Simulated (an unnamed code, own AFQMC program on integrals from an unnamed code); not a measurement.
# The Al2–S4 bond of CH$_{4}$AlFS, singlet, worked out

```xyz
8

C    -0.1457    1.3582   -0.1836
Al    0.3244   -0.4962    0.1050
F     1.9003   -0.9409    0.4312
S    -1.1144   -2.1322    0.0294
H    -1.2287    1.4959   -0.3256
H     0.1704    1.9792    0.6703
H     0.3675    1.7537   -1.0755
H    -0.1816   -3.0748    0.2931
```

The molecule and both fragments are relaxed with PBE0/def2-SVP; the fragments keep their bonds.

Basis def2-TZVP. Noble-gas cores (and the filled d shells of Ga–Kr and In–Xe) are frozen. Integrals, coupled cluster, full CI and functionals: unnamed code; the random walks run on the same integrals in our own AFQMC program. The CISD trial takes its coefficients from CCSD amplitudes. Released means that phaseless walkers are propagated on without the constraint, phases kept. Uncertainties: one standard error, sampling alone.

Total energies in eV. CBS is CCSD(T) at the limit of def2-TZVPP/QZVPP (extrapolated itself); the highest rung of each member is named.

Cautions: CH₄AlFS (singlet): the released value is read at 0.90 1/Eh with a noise of 16 meV, more than in the cases checked (meV from the phaseless value at times in 1/Eh: -2 ± 12 at 0.21, 0 ± 13 at 0.42, -8 ± 15 at 0.63, 12 ± 16 at 0.90); CH₃AlF (doublet): the released value is read at 0.99 1/Eh with a noise of 12 meV, more than in the cases checked, later times being too noisy (meV from the phaseless value at times in 1/Eh: 0 ± 7 at 0.24, 1 ± 7 at 0.51, -4 ± 12 at 0.99, -18 ± 15 at 1.50).

```csv
member,count,CCSD(T)/def2-TZVP,highest rung in def2-TZVP,which,CCSD(T)/CBS
"CH₃AlF, doublet",+1,-10384.0421,-10384.0821 ± 0.0123,released AFQMC,-10386.5642
HS (doublet),+1,-10837.6309,-10837.6591,CCSDT(Q),-10838.7805
"CH₄AlFS, singlet",-1,-21225.8512,-21225.9097 ± 0.0158,released AFQMC,-21229.6807
```

Question: Work out the best estimate of the bond energy: the CCSD(T)/CBS difference plus the step from CCSD(T) to the highest rung.

Answer: Sums with the counts: CCSD(T)/CBS 4.3360 eV, highest rung 4.1685 eV, CCSD(T)/def2-TZVP 4.1782 eV. The step is 4.1685 − 4.1782 = -0.0097 eV, so the best estimate is 4.3360 + (-0.0097) = 4.3263 eV, with sampling noise 0.020 eV. The step is under twice that noise, so its sign is open. The basis set is worth 0.158 eV of it. Zero-point, core-correlation and spin–orbit terms aren't in it. Past Ne the Hartree–Fock part of each CBS total tends to overshoot, since the cores don't follow the formula; that largely cancels in the difference.

Best estimates are given only where the step beyond CCSD(T) is under 0.3 eV and no member's determinant is very poor (T1 over 0.05, or 0.07 for open shells, ⟨S²⟩ too high by 0.3, two states mixed), so the hardest cases are missing from such tables.

CCSDT and higher add their correlation energy to the determinant of the CCSD(T) run, since their own runs factorise the integrals more tightly (a shift of under 2 meV). Each member of a difference takes its own highest rung, so a best estimate needn't equal the limit plus the step of one row. Released energies are given only where the last usable release times agree within the noise; a slower fall can still hide under it.

Cost, on AMD EPYC 7R13 (Zen 3): PBE/def2-TZVP in the unnamed code (2 runs), 2 to 4.1 s each on one thread; PBE0/def2-TZVP in the unnamed code (2 runs), 2.2 to 5.5 s each on one thread; CCSD(T)/def2-TZVP in the unnamed code (2 runs), 3.4 to 4.4 s each on one NVIDIA H100 GPU, with one thread. The times give a sense of scale, and aren't a controlled comparison. The hosts and some GPUs were shared with other jobs. The unnamed code was a development build.
